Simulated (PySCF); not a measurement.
Isomers of C6H10. Theory: PBE0-D3(BJ)/def2-SVP geometry optimisation, gas phase in PySCF. One conformer each; no zero-point energy, no entropy. No frequencies were run at this level. Point groups hold within 0.08 Å.

Problem. Order them by energy at this level, lowest first, and give relative energies in kJ/mol.
A. `[CH2:1]1[CH2:2][CH:3]1[CH:4]1[CH2:5][CH2:6]1` with C2–C3–C4–C5 109°
B. `[CH2:1]=[C:2]1[CH2:3][CH:4]([CH3:5])[CH2:6]1` with C1–C2–C3–C4 -161°, C2–C3–C4–C5 -134°, C3–C4–C6–C2 13°, C1–C2–C6–C4 161°
C. `C1C[C@H]2C[C@@H]1C2`

Solution. C (0.0), B (50.4), A (75.8).

As drawn, the lowest has a four-membered ring, which the highest lacks; the highest has a three-membered ring, which the lowest lacks.

```tsv
SMILES	E (Eh)	E rel (kJ/mol)	dipole (D)	point group	A, B, C (MHz)
C1C[C@H]2C[C@@H]1C2	-234.18683	0.0	0.05	C2v	5328, 4470, 4010
C=C1CC(C)C1	-234.16764	50.4	0.67	Cs	9406, 2362, 2042
C1CC1C1CC1	-234.15796	75.8	0.00	C2h	9234, 2262, 2032
```

Problem. How do the relative energies change in single points at PBE0/pcSseg-1 (no added dispersion term) on the same geometries?

Solution. 
```json
{"SMILES": "C1C[C@H]2C[C@@H]1C2", "PBE0-D3(BJ)/def2-SVP (kJ/mol)": "0.0", "PBE0/pcSseg-1 (kJ/mol)": "0.0", "shift": "0.0"}
{"SMILES": "C=C1CC(C)C1", "PBE0-D3(BJ)/def2-SVP (kJ/mol)": "50.4", "PBE0/pcSseg-1 (kJ/mol)": "40.9", "shift": "-9.5"}
{"SMILES": "C1CC1C1CC1", "PBE0-D3(BJ)/def2-SVP (kJ/mol)": "75.8", "PBE0/pcSseg-1 (kJ/mol)": "70.8", "shift": "-5.0"}
```

Each column counts from its own lowest isomer. The order is unchanged; the largest shift is 9.5 kJ/mol.

Wall times with 16 atoms in the input: PBE0/pcSseg-1 NMR shielding (3 runs), 15 to 20 s each; PBE0-D3(BJ)/def2-SVP geometry optimisation (3 runs), 46 to 57 s each. They ran on one thread of Arm Neoverse V1 (where recorded). The times give a sense of scale, and aren't a controlled comparison. Some hosts were shared, so the times are rough.
